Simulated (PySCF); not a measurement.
Work out the structure from these simulated measurements.

Formula: C4H10S.

| Item | Value |
| --- | --- |
| Rotational structure | rotational constants A, B, C: 5.302, 2.708, 2.175 GHz [PBE0-D3(BJ)/def2-TZVP] |
| Dipole | 1.73 D [PBE0/pcSseg-2] |
| 1H NMR | chemical shifts (computed TMS as zero) by class: 2.51 (4 H), 1.16 (6 H) ppm [GIAO PBE0/pcSseg-2] |
| NMR, other nuclei | isotropic shieldings of nuclei other than C and H, by class: 480 (1 S) ppm [GIAO PBE0/pcSseg-2] |
| 13C NMR | chemical shifts (computed TMS as zero) by class: 26.0 (2 C), 14.5 (2 C) ppm [GIAO PBE0/pcSseg-2] |

The electronic properties come from PySCF, for the isolated species, density fitting. Levels stand in brackets. The structure is a single PBE0-D3(BJ)/def2-TZVP conformer in the gas phase; no vibrational or solvent corrections. NMR classes are plain means over equivalent atoms (diastereotopic ones count apart unless rotation or inversion swaps them), as if these changed places fast.

Question: What is the compound? Reason from the data.

Answer: Numbering: `[CH3:1][CH2:2][S:3][CH2:4][CH3:5]`. Its formula, C4H10S, gives 0 degrees of unsaturation, so no ring and no π bond. 4 carbons fall into 2 classes; from least to most shielded: sp3 carbon bound to sulfur [C2/C4] (26.0 ppm, 2 C), methyl carbon [C1/C5] (14.5 ppm, 2 C). Hydrogen classes from least to most shielded: 4 H on 2 like atoms (sp3 carbon bound to sulfur), C2/C4 (2.51 ppm, a mean of values up to 0.8 ppm apart in this geometry), 6 H on 2 methyl carbons, C1/C5 (1.16 ppm, a mean of values up to 0.5 ppm apart in this geometry). The other shieldings belong to: 480 ppm, sulfide sulfur [S3]. The optimised geometry has point group C2 and is an asymmetric top. Structure: diethyl sulfide, `CCSCC`. Computed isomers that give other values at the same levels: `CC(C)(C)S` (rotational constant A: 4.529 GHz; this holds for the one conformer computed); `CCCCS` (rotational constant A: 16.424 GHz; this holds for the one conformer computed); `CC(C)CS` (rotational constant A: 7.426 GHz; this holds for the one conformer computed). The assignments are read from this structure; whether some other isomer fits the data as well wasn't checked.

The values belong to the conformer `[CH3:1][CH2:2][S:3][CH2:4][CH3:5]`: C1–C2–S3–C4 -63°, C2–S3–C4–C5 -63°.

Wall time of the runs with 15 atoms in the input: PBE0/pcSseg-2 NMR shielding, 66 s on 2 threads; PBE0-D3(BJ)/def2-TZVP geometry optimisation (4 runs), 56 s to 3.5 min each on 1 to 2 threads. They ran on various Arm Neoverse and Intel Xeon processors. Each time covers all that its run computed. The hosts were shared with other jobs.
